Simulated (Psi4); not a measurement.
**A workflow on AlH2SF (SMILES [F][AlH][SH])**

Aim: a structure relaxation (PBE0/def2-SVP), then the harmonic vibrations, then the excited states (TD-PBE0/def2-SVP) of AlH2SF. 

The calculation is run with Psi4 1.11.

## (1) The system as given

AlH2SF has 5 atoms, charge 0, and is taken as a singlet. As SMILES, `[F][AlH][SH]`. All atoms were displaced at random from a relaxed shape. The run starts from this shape.

Bond lengths: F1–Al2 1.551 Å, Al2–S3 2.160 Å, Al2–H4 1.655 Å, S3–H5 1.339 Å. Angles: F1–Al2–S3 114.5°, F1–Al2–H4 125.2°, S3–Al2–H4 120.3°, Al2–S3–H5 93.3°.

## (2) A structure relaxation at PBE0/def2-SVP (density fitting) (run 1)

job.dat

```
memory 1600 MB

molecule {
  0 1
  F
  Al 1 R2
  S 2 R3 1 A3
  H 2 R4 1 A4 3 D4
  H 3 R5 2 A5 1 D5

  R2 = 1.551027
  R3 = 2.160134
  A3 = 114.52708
  R4 = 1.654786
  A4 = 125.2196
  D4 = 179.6631
  R5 = 1.338658
  A5 = 93.312
  D5 = 179.24914
  symmetry c1
}

set globals {
  basis def2-SVP
  geom_maxiter 60
}

result, w = opt('pbe0', return_wfn=True)
```

On the command line:

```
psi4 -i job.dat -o job.out -n 1
```

job.out:

```text
Psi4 1.11 release

gradient() will perform analytic gradient computation.

   => Loading Basis Set <=

    Name: DEF2-SVP
    Role: ORBITAL
    Keyword: BASIS

         ---------------------------------------------------------
                                   SCF
                              RKS Reference
                        1 Threads,   1525 MiB Core
         ---------------------------------------------------------

  ==> Geometry <==

    Molecular point group: c1
    Full point group: C1

    Geometry (in Angstrom), charge = 0, multiplicity = 1:

       Center              X                  Y                   Z               Mass
    ------------   -----------------  -----------------  -----------------  -----------------
         F           -0.000320898655     0.787343066294    -1.580115714645    18.998403162730
         AL          -0.000320898655     0.787343066294    -0.029088714645    26.981538530000
         S           -0.000320898655    -1.177871610823     0.867633188066    31.972071174400
         H            0.007628091299     2.139193249863     0.925245922964     1.007825032230
         H            0.017192383780    -0.693499157580     2.115464046973     1.007825032230

  Running in c1 symmetry.

  Rotational constants: A =      0.80220  B =      0.12595  C =      0.10886 [cm^-1]
  Rotational constants: A =  24049.42080  B =   3775.92237  C =   3263.53917 [MHz]
  Nuclear repulsion =  133.863209213993883

  Charge       = 0
  Multiplicity = 1
  Electrons    = 40
  Nalpha       = 20
  Nbeta        = 20

  ==> Algorithm <==

  SCF Algorithm Type is DF.
  DIIS enabled.
  MOM disabled.
  Fractional occupation disabled.
  Guess Type is SAD.
  Energy threshold   = 1.00e-08
  Density threshold  = 1.00e-08
  Integral threshold = 1.00e-12

  ==> Primary Basis <==

  Basis Set: DEF2-SVP
    Blend: DEF2-SVP
    Number of shells: 28
    Number of basis functions: 60
    Number of Cartesian functions: 63
    Spherical Harmonics?: true
    Max angular momentum: 2

  ==> DFT Potential <==

   => LibXC <=

    Version 7.1.2

   => Composite Functional: PBE0 <=

    PBE0 Hyb-GGA Exchange-Correlation Functional

    Deriv               =              1
    GGA                 =           TRUE
    Meta                =          FALSE

    Exchange Hybrid     =           TRUE
    MP2 Hybrid          =          FALSE

   => Exchange Functionals <=

    0.7500   Perdew, Burke & Ernzerhof

   => Exact (HF) Exchange <=

    0.2500               HF

   => Correlation Functionals <=

    1.0000   Perdew, Burke & Ernzerhof

   => LibXC Density Thresholds  <==

    XC_HYB_GGA_XC_PBEH:  1.00E-15

   => Molecular Quadrature <=

    Radial Scheme          =       TREUTLER
    Pruning Scheme         =           NONE
    Nuclear Scheme         =       TREUTLER

    Blocking Scheme        =         OCTREE
    BS radius alpha        =              1
    Pruning alpha          =              1
    Radial Points          =             75
    Spherical Points       =            302
    Total Points           =         108918
    Total Blocks           =            887
    Max Points             =            256
    Max Functions          =             59
    Weights Tolerance      =       1.00E-15

   => Loading Basis Set <=

    Name: (DEF2-SVP AUX)
    Role: JKFIT
    Keyword: DF_BASIS_SCF

  ==> Integral Setup <==

  DFHelper Memory: AOs need 0.011 GiB; user supplied 0.971 GiB.
  SCF_SUBTYPE=INCORE selected. In-core MEM_DF algorithm will be used.
  Using in-core AOs.

  ==> MemDFJK: Density-Fitted J/K Matrices <==

    J tasked:                   Yes
    K tasked:                   Yes
    wK tasked:                   No
    Memory [MiB]:               994
    Algorithm:                 Core
    Schwarz Cutoff:           1E-12
    Mask sparsity (%):       2.5000
    Fitting Condition:        1E-10

   => Auxiliary Basis Set <=

  Basis Set: (DEF2-SVP AUX)
    Blend: DEF2-UNIVERSAL-JKFIT
    Number of shells: 113
    Number of basis functions: 369
    Number of Cartesian functions: 443
    Spherical Harmonics?: true
    Max angular momentum: 4

  Cached 100.0% of DFT collocation blocks in 0.147 [GiB].

  Minimum eigenvalue in the overlap matrix is 2.3858858483E-02.
  Reciprocal condition number of the overlap matrix is 6.0972533139E-03.
    Using symmetric orthogonalization.

  ==> Pre-Iterations <==

  SCF Guess: Superposition of Atomic Densities via on-the-fly atomic UHF (no occupation information).

   -------------------------
    Irrep   Nso     Nmo
   -------------------------
     A         60      60
   -------------------------
    Total      60      60
   -------------------------

  ==> Iterations <==

                           Total Energy        Delta E     RMS |[F,P]|

   @DF-RKS iter SAD:  -740.64920586916560   -7.40649e+02   0.00000e+00
[... 4 lines left out ...]
   @DF-RKS iter   5:  -741.13266039308064   -1.17896e-04   6.46989e-05 DIIS
[... 4 lines left out ...]
   @DF-RKS iter  10:  -741.13267132425904   -1.09139e-11   1.36676e-08 DIIS
[... 40 lines left out ...]
    Nuclear Repulsion Energy =            133.8632092139938834
[... 4 lines left out ...]
    VV10 Nonlocal Energy =                  0.0000000000000000
[... 91 lines left out ...]
    Weights Tolerance      =       1.00E-15
[... 147 lines left out ...]
    Weights Tolerance      =       1.00E-15
[... 55 lines left out ...]
   @DF-RKS iter   3:  -741.14236187099903   -2.37717e-04   3.63044e-05 DIIS
[... 4 lines left out ...]
   @DF-RKS iter   8:  -741.14236495145394   -8.95852e-11   2.66934e-08 DIIS
[... 18 lines left out ...]
    Nuclear Repulsion Energy =            131.1965142002935920
[... 4 lines left out ...]
    VV10 Nonlocal Energy =                  0.0000000000000000
[... 60 lines left out ...]
    Weights Tolerance      =       1.00E-15
[... 136 lines left out ...]
    Weights Tolerance      =       1.00E-15
[... 35 lines left out ...]
   @DF-RKS iter   3:  -741.14323133896630   -5.91769e-05   2.05846e-05 DIIS
[... 4 lines left out ...]
   @DF-RKS iter   8:  -741.14323213288571   -3.76303e-11   2.18422e-08 DIIS
[... 18 lines left out ...]
    Nuclear Repulsion Energy =            130.2297412931031033
[... 4 lines left out ...]
    VV10 Nonlocal Energy =                  0.0000000000000000
[... 60 lines left out ...]
    Weights Tolerance      =       1.00E-15
[... 136 lines left out ...]
    Weights Tolerance      =       1.00E-15
[... 35 lines left out ...]
   @DF-RKS iter   3:  -741.14240232926568   -3.25821e-05   4.30091e-05 DIIS
[... 4 lines left out ...]
   @DF-RKS iter   8:  -741.14240619663576   -1.35628e-10   2.01239e-08 DIIS
[... 18 lines left out ...]
    Nuclear Repulsion Energy =            129.9027016179309442
[... 4 lines left out ...]
    VV10 Nonlocal Energy =                  0.0000000000000000
[... 60 lines left out ...]
    Weights Tolerance      =       1.00E-15
[... 136 lines left out ...]
    Weights Tolerance      =       1.00E-15
[... 35 lines left out ...]
   @DF-RKS iter   3:  -741.14342031766228   -2.04589e-05   4.11437e-05 DIIS
[... 4 lines left out ...]
   @DF-RKS iter   8:  -741.14342331403122   -1.77351e-11   2.69601e-08 DIIS
[... 18 lines left out ...]
    Nuclear Repulsion Energy =            129.9364155974006678
[... 4 lines left out ...]
    VV10 Nonlocal Energy =                  0.0000000000000000
[... 60 lines left out ...]
    Weights Tolerance      =       1.00E-15
[... 136 lines left out ...]
    Weights Tolerance      =       1.00E-15
[... 24 lines left out ...]
   @DF-RKS iter   3:  -741.14343842727567   -1.42589e-07   2.27727e-06 DIIS
[... 4 lines left out ...]
  Energy and wave function converged.
[... 18 lines left out ...]
    Two-Electron Energy =                 457.4430548708427295
[... 18 lines left out ...]
 Dipole X            :          0.0074777           -0.0055966            0.0018810
[... 94 lines left out ...]
	Measures of convergence in internal coordinates in au.
[... 108 lines left out ...]
   @DF-RKS iter   0:  -741.14364331634954   -7.41144e+02   2.09676e-05
[... 4 lines left out ...]
   @DF-RKS iter   5:  -741.14343990491477   -1.09253e-10   6.27325e-08 DIIS
[... 15 lines left out ...]
  @DF-RKS Final Energy:  -741.14343990492341
[... 7 lines left out ...]
    Empirical Dispersion Energy =           0.0000000000000000
[... 18 lines left out ...]
 Dipole Z            :         -3.6303144            4.3910340            0.7607196
[... 99 lines left out ...]
	  Convergence Criteria     1.00e-06 *    3.00e-04 *             o    1.20e-03 *             o
[... 103 lines left out ...]
   @DF-RKS iter   2:  -741.14344053794184   -3.74757e-09   1.60603e-06 DIIS
[... 4 lines left out ...]
  Energy and wave function converged.
[... 28 lines left out ...]
    Final Occupation by Irrep:
              A
    DOCC [    20 ]
    NA   [    20 ]
    NB   [    20 ]

  @DF-RKS Final Energy:  -741.14344054344554

   => Energetics <=

    Nuclear Repulsion Energy =            130.0099310785401769
    One-Electron Energy =               -1286.8625700846846485
    Two-Electron Energy =                 457.4745909189740587
    DFT Exchange-Correlation Energy =     -41.7653924562751087
    Empirical Dispersion Energy =           0.0000000000000000
    VV10 Nonlocal Energy =                  0.0000000000000000
    Total Energy =                       -741.1434405434455357

Computation Completed

Properties will be evaluated at   0.000000,   0.000000,   0.000000 [a0]

Properties computed using the SCF density matrix

 Multipole Moments:

 ------------------------------------------------------------------------------------
     Multipole            Electronic (a.u.)      Nuclear  (a.u.)        Total (a.u.)
 ------------------------------------------------------------------------------------

 L = 1.  Multiply by 2.5417464519 to convert [e a0] to [Debye]
 Dipole X            :          0.0001833           -0.0001602            0.0000231
 Dipole Y            :          0.3726175           -0.0446384            0.3279790
 Dipole Z            :         -3.6271421            4.3891928            0.7620507
 Magnitude           :                                                    0.8296334

 ------------------------------------------------------------------------------------

	total time  =          2 seconds =       0.03 minutes

         ------------------------------------------------------------
                                   SCF GRAD
         ------------------------------------------------------------

  ==> Geometry <==

    Molecular point group: c1
    Full point group: C1

    Geometry (in Angstrom), charge = 0, multiplicity = 1:

       Center              X                  Y                   Z               Mass
    ------------   -----------------  -----------------  -----------------  -----------------
         F            0.000002154072     0.777153352438    -1.694322968743    18.998403162730
         AL           0.000002154072     0.777153352438    -0.031140746914    26.981538530000
         S            0.000002154072    -1.166066064540     0.941043397761    31.972071174400
         H           -0.000075524782     2.145755013350     0.745532957590     1.007825032230
         H           -0.000091085741    -0.609693367132     2.174169892863     1.007825032230

  Nuclear repulsion =  130.009931078540177

   => Molecular Quadrature <=

    Radial Scheme          =       TREUTLER
    Pruning Scheme         =           NONE
    Nuclear Scheme         =       TREUTLER

    Blocking Scheme        =         OCTREE
    BS radius alpha        =              1
    Pruning alpha          =              1
    Radial Points          =             75
    Spherical Points       =            302
    Total Points           =         108910
    Total Blocks           =            886
    Max Points             =            254
    Max Functions          =             59
    Weights Tolerance      =       1.00E-15

  -Total Gradient:
     Atom            X                  Y                   Z
    ------   -----------------  -----------------  -----------------
       1       -0.000001043580     0.000136010860     0.000049644090
       2        0.000002584848     0.000025390507     0.000043264271
       3       -0.000000368953     0.000034928144    -0.000021862332
       4       -0.000000855841     0.000023389298     0.000110127418
       5       -0.000000317795    -0.000013828740    -0.000006005217

	total time  =          1 seconds =       0.02 minutes

    			-----------------------------------------

    			 OPTKING 3.0: for geometry optimizations

    			        with contributions from

    			-----------------------------------------

	                            ===> Fragment 1 <==

	 Z (Atomic Numbers)          Masses                          Geom
	       9.000000            18.998403          0.00000407  1.46860699 -3.20180638
	      13.000000            26.981539          0.00000407  1.46860699 -0.05884748
	      16.000000            31.972071          0.00000407 -2.20354551  1.77831429
	       1.000000             1.007825         -0.00014272  4.05488931  1.40885311
	       1.000000             1.007825         -0.00017213 -1.15215348  4.10858565

	 - Coordinate -           - BOHR/RAD -       - ANG/DEG -
	 R(1,2)           =         3.142959           1.663182
	 R(2,3)           =         4.106077           2.172842
	 R(2,4)           =         2.973718           1.573624
[... 6 lines of this table left out ...]
	 D(4,2,3,5)       =         0.000000           0.000000

	        --- Internal Coordinate Step in ANG or DEG, aJ/ANG or AJ/DEG ---
	-------------------------------------------------------------------------------
	           Coordinate      Previous         Force          Change          New
	           ----------      --------        ------          ------        ------
	               R(1,2)       1.66318       -0.00000       -0.00002       1.66316
	               R(2,3)       2.17284        0.00019        0.00004       2.17288
	               R(2,4)       1.57362        0.00001        0.00000       1.57363
[... 6 lines of this table left out ...]
	           D(4,2,3,5)       0.00000        0.00000        0.00081       0.00081
	-------------------------------------------------------------------------------

	                                 ==> Convergence Check <==

	Measures of convergence in internal coordinates in au.

	Criteria marked as inactive (o), active & met (*), and active & unmet ( ).

	----------------------------------------------------------------------------------------------
	   Step    Total Energy     Delta E     Max Force     RMS Force      Max Disp      RMS Disp
	----------------------------------------------------------------------------------------------
	  Convergence Criteria     1.00e-06 *    3.00e-04 *             o    1.20e-03 *             o
	----------------------------------------------------------------------------------------------
	     8    -741.14344054   -6.39e-07 *    3.89e-05 *    2.03e-05 o    3.60e-04 *    1.69e-04 o  ~
	----------------------------------------------------------------------------------------------

Next Geometry in Ang
	Fragment 1 (Ang)

	    F   0.0000145130   0.7770662393  -1.6942164487
	   Al  -0.0000164121   0.7772914585  -0.0310525982
	    S  -0.0000053016  -1.1660440724   0.9409924533
	    H  -0.0000739014   2.1461126067   0.7452412155
	    H  -0.0000790461  -0.6101239456   2.1743179106

    Final optimized geometry and variables:
    Molecular point group: c1
    Full point group: C1

    Geometry (in Angstrom), charge = 0, multiplicity = 1:

    F
    AL            1          R2
    S             2          R3      1          A3
    H             2          R4      1          A4      3          D4
    H             3          R5      2          A5      1          D5

    A3        =  116.5785993650
    A4        =  119.5746654220
    A5        =   92.2942426499
    D4        = -179.9967480162
    D5        = -179.9960478924
    R2        =    1.6631822218
    R3        =    2.1728423122
    R4        =    1.5736240198
    R5        =    1.3528309355

    Psi4 run time: 0:00:38.21

[set-up sections that repeat, and orbital energies of the middle runs, are left out above]
```

Standard output:

```text
Optimizer: Optimization complete!
```

It took 40 s on 1 thread of Intel Xeon Platinum 8259CL at 2.50GHz (Skylake/Cascade Lake), shared host; peak memory 0.41 GiB.

Step by step:

| step | energy from the first frame kept (eV) | largest force (eV/Å) |
| --- | --- | --- |
| 0 | 0.0000 | 5.1759 |
| 1 | -0.2638 | 1.3980 |
| 2 | -0.2874 | 0.3775 |
| 3 | -0.2649 | 0.5036 |
| 4 | -0.2926 | 0.0611 |
| 5 | -0.2930 | 0.0156 |
| 6 | -0.2930 | 0.0088 |
| 7 | -0.2930 | 0.0075 |

After the run. Bond lengths: F1–Al2 1.663 Å, Al2–S3 2.173 Å, Al2–H4 1.574 Å, S3–H5 1.353 Å. Angles: F1–Al2–S3 116.6°, F1–Al2–H4 119.6°, S3–Al2–H4 123.8°, Al2–S3–H5 92.3°.

## (3) Vibrational wavenumbers at PBE0/def2-SVP (density fitting) (run 2)

calc.py

```python
import psi4

psi4.set_memory(1600000000)
psi4.set_num_threads(1)
psi4.core.set_output_file('run.log', False)

mol = psi4.geometry("""
F     -2.23954467    -3.00239120     1.71726405
Al    -1.02777291    -0.60109353     0.09135692
S      2.80530032     0.51738245     1.04865627
H     -2.66270348     0.72119697    -2.01139047
H      2.80901174     2.37952613    -0.70291576
units au
""")

psi4.set_options({
    'basis': 'def2-SVP',
    'reference': 'rks',
    't': 298.15,
    'rotational_symmetry_number': 1,
})

E, wfn = psi4.frequencies('pbe0', return_wfn=True)
print(f'total energy {E:.8f} hartree = {E * 27.211386:.5f} eV')
print('wavenumbers / cm^-1:', wfn.frequencies().np.round(1))
```

On the command line:

```
python calc.py
```

run.log (excerpt; [...] marks lines left out):

```text
[...]
  Running in c1 symmetry.
[...]
  Nuclear repulsion =  130.009930786963281
[...]
  Multiplicity = 1
[...]
  Nalpha       = 20
  Nbeta        = 20
[...]
    Number of basis functions: 60
[...]
   @DF-RKS iter   1:  -741.04705161602567   -4.59807e-01   8.15895e-03 DIIS/ADIIS
[...]
   @DF-RKS iter  11:  -741.14343952803904    0.00000e+00   1.48588e-09 DIIS
[...]
  @DF-RKS Final Energy:  -741.14343952803904
   => Energetics <=
    Nuclear Repulsion Energy =            130.0087645469965594
    One-Electron Energy =               -1286.8615112912098084
    Two-Electron Energy =                 457.4746296938355385
    DFT Exchange-Correlation Energy =     -41.7653224776614564
    Empirical Dispersion Energy =           0.0000000000000000
    VV10 Nonlocal Energy =                  0.0000000000000000
    Total Energy =                       -741.1434395280390390
[...]
  -Total Gradient:
     Atom            X                  Y                   Z
    ------   -----------------  -----------------  -----------------
       1       -0.000102775398     0.000064268157    -0.000099814915
       2       -0.000176650215     0.000175192148    -0.000316850107
       3       -0.000045998163    -0.000478493845     0.000455016565
       4        0.000209818160    -0.000072052167     0.000205809062
       5        0.000007921792     0.000460724595    -0.000441884978
[...]
  ==> Harmonic Vibrational Analysis <==
[...]
  Freq [cm^-1]                 189.5560            264.7398            480.2712
[...]
  IR activ [km/mol]            15.6625              4.4498             150.8545
[...]
  Freq [cm^-1]                 483.3578            633.8126            688.7892
[...]
  IR activ [km/mol]            14.5487             169.5997            35.7677
[...]
  Freq [cm^-1]                 875.8355           1999.5479           2708.0617
[...]
  IR activ [km/mol]            144.9402            134.8018             0.6405
[...]
  Total E_0, Enthalpy at 0 [K]                                                         -741.12447714 [Eh]
[...]
  Total H, Enthalpy at  298.15 [K]                                                     -741.11886191 [Eh]
[...]
  Total G, Gibbs energy at  298.15 [K]                                                 -741.15204469 [Eh]
[...]
```

Standard output:

```text
Warning: used thermodynamics relations inappropriate for low-frequency modes: ['189.5560' '264.7398' '480.2712' '483.3578']
total energy -741.14344054 hartree = -20167.54024 eV
wavenumbers / cm^-1: [ 189.6  264.7  480.3  483.4  633.8  688.8  875.8 1999.5 2708.1]
```

Run time: 2.3 min. Hardware: 1 thread of Intel Xeon Platinum 8259CL at 2.50GHz (Skylake/Cascade Lake), shared host; peak memory 0.39 GiB.

(Continued in part 2 of 2.)
